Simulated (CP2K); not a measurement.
**C3H7F (2-fluoropropane): HF/cc-pVDZ**

Aim: the energy change on altering one bond length of C3H7F (2-fluoropropane) at HF/cc-pVDZ, from 2 runs. 

The calculation is run with CP2K 2026.2.

2 further runs of the same task are left out: 2 that didn't finish.

## 1. The system as given

C3H7F has 11 atoms, charge 0, and is taken as a singlet. SMILES: `CC(C)F`. The shape is that of a PBE0-D4/def2-TZVP optimisation.

Bond lengths: C1–C2 1.508 Å, C2–C3 1.508 Å, C2–F4 1.396 Å, C1–H5 1.091 Å, C1–H6 1.092 Å, C1–H7 1.092 Å, C2–H8 1.096 Å, C3–H9 1.092 Å, C3–H10 1.091 Å, C3–H11 1.092 Å. Some angles: C1–C2–C3 113.9°, C1–C2–F4 108.3°, C3–C2–F4 108.3°, C1–C2–H8 110.1°, C3–C2–H8 110.1°, F4–C2–H8 105.9°, C2–C1–H5 110.6°, C2–C1–H6 110.3°, C2–C1–H7 110.4°, C2–C3–H9 110.4°.

## 2. A single-point energy at HF/cc-pVDZ

calc.inp reads:

```
&global
   project_name calc
   run_type ENERGY
   print_level MEDIUM
&end global

&force_eval
   method Quickstep
   &dft
      basis_set_file_name ./cc_pvdz.basis
      potential_file_name POTENTIAL
      &qs
         method GAPW
         eps_default 1.0E-10
      &end qs
      &mgrid
         cutoff 280
         rel_cutoff 50
         ngrids 4
      &end mgrid
      &poisson
         periodic NONE
         poisson_solver MULTIPOLE
      &end poisson
      &scf
         scf_guess ATOMIC
         eps_scf 1.0E-07
         max_scf 80
         added_mos 10
         &diagonalization
            algorithm STANDARD
         &end diagonalization
         &mixing
            method DIRECT_P_MIXING
            alpha 0.4
         &end mixing
      &end scf
      ! functional
      &xc
         &xc_functional NONE
         &end xc_functional
         ! exact exchange
         &hf
            fraction 1
            &screening
               eps_schwarz 1.0E-10
            &end screening
            &memory
               max_memory 1050
            &end memory
         &end hf
      &end xc
      ! extra output
      &print
         &moments
            periodic F
            reference COM
            max_moment 1
         &end moments
         &mo ON
            energies T
            occupation_numbers T
            ndigits 6
            &each
               qs_scf 0
            &end each
            add_last NUMERIC
         &end mo
         &lowdin ON
         &end lowdin
         &hirshfeld OFF
         &end hirshfeld
      &end print
   &end dft
   ! structure
   &subsys
      &cell
         abc 10 10.6 10.1
         periodic NONE
      &end cell
      &coord
         C     -0.234500     1.045100    -0.703000
         C     -0.479600    -0.306600    -0.081300
         C      0.626400    -0.766200     0.834700
         F     -0.614100    -1.242400    -1.108400
         H     -1.041900     1.303400    -1.390000
         H     -0.180600     1.814100     0.071000
         H      0.707700     1.043900    -1.256000
         H     -1.436600    -0.307200     0.453700
         H      1.578500    -0.788700     0.299400
         H      0.417300    -1.766700     1.216600
         H      0.722800    -0.085600     1.683800
      &end coord
      &topology
         &center_coordinates
         &end center_coordinates
      &end topology
      &kind C
         basis_set cc-pVDZ
         potential ALL
         lebedev_grid 194
         radial_grid 100
      &end kind
      &kind F
         basis_set cc-pVDZ
         potential ALL
         lebedev_grid 194
         radial_grid 100
      &end kind
      &kind H
         basis_set cc-pVDZ
         potential ALL
         lebedev_grid 194
         radial_grid 100
      &end kind
   &end subsys
&end force_eval
```

Launch:

```console
$ OMP_NUM_THREADS=1 cp2k.psmp calc.inp > calc.out
```

The log of the run:

```text
CP2K| version string:                                       CP2K version 2026.2
[...]
 GLOBAL| Method name                                                        CP2K
[...]
 GLOBAL| Run type                                                         ENERGY
[...]
 DFT| Spin restricted Kohn-Sham (RKS) calculation                            RKS
 DFT| Multiplicity                                                             1
[...]
 DFT| Charge                                                                   0
[...]
 QS| Method:                                                                GAPW
[...]
 QS| Density cutoff [a.u.]:                                                140.0
[...]
 QS| Relative density cutoff [a.u.]:                                        25.0
[...]
                             - Atoms:                                         11
[...]
                             - Spherical basis functions:                     91
[...]
 Number of electrons:                                                         34
[...]
     1 P_Mix/Diag. 0.40E+00    4.8     0.73889039      -218.3815658748 -2.18E+02
[...]
    17 DIIS/Diag.  0.63E-07    0.4     0.00000003      -217.1337379162 -1.99E-13
  *** SCF run converged in    17 steps ***
[...]
  Overlap energy of the core charge distribution:               0.00000593803751
  Self energy of the core charge distribution:               -201.77494725403753
  Core Hamiltonian energy:                                    -23.15882594642334
  Hartree energy:                                              59.37246759826137
  Exchange-correlation energy:                                  0.00000000000000
  Hartree-Fock Exchange energy:                               -28.18789811413122
[...]
                     Mulliken Population Analysis
 #  Atom  Element  Kind  Atomic population                           Net charge
       1     C        1          6.038019                             -0.038019
       2     C        1          5.805337                              0.194663
       3     C        1          6.038147                             -0.038147
       4     F        2          9.368926                             -0.368926
       5     H        3          0.954728                              0.045272
       6     H        3          0.969736                              0.030264
       7     H        3          0.960142                              0.039858
       8     H        3          0.980528                              0.019472
       9     H        3          0.959933                              0.040067
      10     H        3          0.954851                              0.045149
      11     H        3          0.969652                              0.030348
 # Total charge                             34.000000                 -0.000000
[...]
  Dipole moment [Debye]
    X=  0.3050766E+00 Y=  0.1422201E+01 Z=  0.1503281E+01  Total=      2.0917887
 ENERGY| Total FORCE_EVAL ( QS ) energy [hartree]           -217.133737916237891
[...]
```

Run time: 12 s. Hardware: 1 thread of Arm Neoverse V1, shared host; peak memory 0.57 GiB.

## 3. The distorted shape

qs.inp reads:

```
&FORCE_EVAL
 METHOD QUICKSTEP
 &DFT
  BASIS_SET_FILE_NAME ./cc_pvdz.basis
  POTENTIAL_FILE_NAME POTENTIAL
  &QS
   METHOD GAPW
   EPS_DEFAULT 1.0E-10
  &END
  # real-space grids
  &MGRID
   CUTOFF 280
   REL_CUTOFF 50
   NGRIDS 4
  &END
  &POISSON
   PERIODIC NONE
   POISSON_SOLVER MULTIPOLE
  &END
  # self-consistent field
  &SCF
   SCF_GUESS ATOMIC
   EPS_SCF 1.0E-07
   MAX_SCF 80
   ADDED_MOS 3
   &DIAGONALIZATION
    ALGORITHM STANDARD
   &END
   &MIXING
    METHOD DIRECT_P_MIXING
    ALPHA 0.4
   &END
  &END
  # exchange and correlation
  &XC
   &XC_FUNCTIONAL NONE
   &END
   &HF
    FRACTION 1
    &SCREENING
     EPS_SCHWARZ 1.0E-10
    &END
    &MEMORY
     MAX_MEMORY 1050
    &END
   &END
  &END
  # extra output
  &PRINT
   &MOMENTS
    PERIODIC F
    REFERENCE COM
    MAX_MOMENT 1
   &END
   &MO ON
    ENERGIES T
    OCCUPATION_NUMBERS T
    NDIGITS 6
    &EACH
     QS_SCF 0
    &END
    ADD_LAST NUMERIC
   &END
   &LOWDIN ON
   &END
   &HIRSHFELD OFF
   &END
  &END
 &END
 &SUBSYS
  &CELL
   ABC 10 10.6 10.1
   PERIODIC NONE
  &END
  &COORD
   C     -0.375854     1.045280    -0.620036
   C     -0.620954    -0.306420     0.001664
   C      0.485046    -0.766020     0.917664
   F     -0.755454    -1.242220    -1.025436
   H     -1.183254     1.303580    -1.307036
   H     -0.321954     1.814280     0.153964
   H      0.707700     1.043900    -1.256000
   H     -1.577954    -0.307020     0.536664
   H      1.437146    -0.788520     0.382364
   H      0.275946    -1.766520     1.299564
   H      0.581446    -0.085420     1.766764
  &END
  &TOPOLOGY
   &CENTER_COORDINATES
   &END
  &END
  &KIND C
   BASIS_SET cc-pVDZ
   POTENTIAL ALL
   LEBEDEV_GRID 194
   RADIAL_GRID 100
  &END
  &KIND F
   BASIS_SET cc-pVDZ
   POTENTIAL ALL
   LEBEDEV_GRID 194
   RADIAL_GRID 100
  &END
  &KIND H
   BASIS_SET cc-pVDZ
   POTENTIAL ALL
   LEBEDEV_GRID 194
   RADIAL_GRID 100
  &END
 &END
&END

&GLOBAL
 PROJECT_NAME qs
 RUN_TYPE ENERGY
 PRINT_LEVEL MEDIUM
&END
```

Launch:

```console
$ OMP_NUM_THREADS=1 cp2k.psmp -i qs.inp > qs.out 2>&1
```

The log of the run, cut to the lines that bear on the results:

```text
CP2K| version string:                                       CP2K version 2026.2
[...]
 GLOBAL| Method name                                                        CP2K
[...]
 GLOBAL| Run type                                                         ENERGY
[...]
 DFT| Spin restricted Kohn-Sham (RKS) calculation                            RKS
 DFT| Multiplicity                                                             1
[...]
 DFT| Charge                                                                   0
[...]
 QS| Method:                                                                GAPW
[...]
 QS| Density cutoff [a.u.]:                                                140.0
[...]
 QS| Relative density cutoff [a.u.]:                                        25.0
[...]
                             - Atoms:                                         11
[...]
                             - Spherical basis functions:                     91
[...]
 Number of electrons:                                                         34
[...]
     1 P_Mix/Diag. 0.40E+00    4.8     0.73937301      -218.2665417905 -2.18E+02
[...]
    17 DIIS/Diag.  0.79E-07    0.4     0.00000005      -217.1203870072  2.84E-14
  *** SCF run converged in    17 steps ***
[...]
  Overlap energy of the core charge distribution:               0.00000512426295
  Self energy of the core charge distribution:               -201.77494725403753
  Core Hamiltonian energy:                                    -23.30519411764415
  Hartree energy:                                              59.48934182923800
  Exchange-correlation energy:                                  0.00000000000000
  Hartree-Fock Exchange energy:                               -28.13011726735811
[...]
                     Mulliken Population Analysis
 #  Atom  Element  Kind  Atomic population                           Net charge
       1     C        1          6.088508                             -0.088508
       2     C        1          5.791168                              0.208832
       3     C        1          6.035841                             -0.035841
       4     F        2          9.367673                             -0.367673
[...]
  Dipole moment [Debye]
    X=  0.1801718E+00 Y=  0.1395311E+01 Z=  0.1587947E+01  Total=      2.1215398
 ENERGY| Total FORCE_EVAL ( QS ) energy [hartree]           -217.120387007170876
[...]
```

It took 12 s on 1 thread of Arm Neoverse V1, shared host; peak memory 0.57 GiB.

## 4. Summary of results

At HF/cc-pVDZ:

| quantity | value |
| --- | --- |
| first shape: total energy | -217.13374 Eh |
| first shape: dipole moment | 2.09 D |
| first shape: HOMO energy | -13.03 eV |
| first shape: LUMO energy | 4.89 eV |
| first shape: HOMO–LUMO gap | 17.91 eV |
| distorted shape: total energy | -217.12039 Eh |
| distorted shape: dipole moment | 2.12 D |
| distorted shape: HOMO energy | -12.84 eV |
| distorted shape: LUMO energy | 4.84 eV |
| distorted shape: HOMO–LUMO gap | 17.68 eV |
| energy change with the C1–H7 bond stretched from 1.092 to 1.256 Å | 0.363 eV |

What this shows: With the C1–H7 bond stretched from 1.092 to 1.256 Å the energy rises by 0.36 eV (35.1 kJ/mol). The first shape isn't relaxed at this level, so the change isn't measured from a minimum.
